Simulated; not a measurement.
A run for the program: U-CCSD(T)/cc-pV(D+d)Z on SO, 2S+1 = 3, a point of a bond scan (R = 2.011 Å). Files ending in .json are basis or fitting sets from the Basis Set Exchange.

Input:
```yaml
crystal:
  periodic: [false, false, false]
  atoms:
    - {symbol: S, position_ang: [-0.00000000, -0.00000000, -0.49664829]}
    - {symbol: O, position_ang: [0.00000000, 0.00000000, 1.51477730]}
basis:
  gaussian:
    orbitals: cc-pV_D+d_Z.json
magnetization: {spin_polarized: true, initial_magnetization: 2}
correlation: {method: ccsd_t, electrons: outside_noble_gas}
scf: {omitted_lower_state_checks: [cluster_reference]}
```

Predict the final total energy.

-472.5855 hartree (reference determinant -472.2784, T1 diagnostic 0.106). Its determinant has ⟨S²⟩ = 2.47, a mixture of spin states.
